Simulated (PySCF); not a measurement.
## C–Cl bond dissociation enthalpy (kJ/mol), weakest such bond computed

Computed at M06-2X/def2-TZVP // PBE0-D3(BJ)/def2-SVP with PySCF (density fitting, grid level 3). Enthalpies at 298.15 K use unscaled GFN2-xTB harmonic frequencies. These were taken at the GFN2-xTB minima.

| molecule | value | site or products |
| --- | --- | --- |
| 3-chloro-1-butyne, `C#C[C@H](C)Cl` (C4H5Cl) | 299 | `C#C[CH]C` + Cl• |
| `ClC[Si](Cl)(Cl)Cl` (CH2Cl4Si) | 335 | Cl• + `[CH2][Si](Cl)(Cl)Cl` |
| 1,2-dichloro-2-fluoropropane, `C[C@](F)(Cl)CCl` (C3H5Cl2F) | 342 | `C[C](F)CCl` + Cl• |
| chloropentafluoroethane, `FC(F)(F)C(F)(F)Cl` (C2ClF5) | 358 | `F[C](F)C(F)(F)F` + Cl• |
| chlorobenzene, `Clc1ccccc1` (C6H5Cl) | 407 | Cl• + `[c]1ccccc1` |

Gas phase, one low conformer a species, no spin-orbit coupling; the best conformer of a species may have been missed, which can turn small differences round.

Run times: 5 timed runs behind this (inputs of 8 to 12 atoms) needed 4.5 to 9.2 min of wall time each (median 6.6 min), on one thread of various Arm Neoverse and Intel Xeon processors. The hosts were shared, so the times are rough.
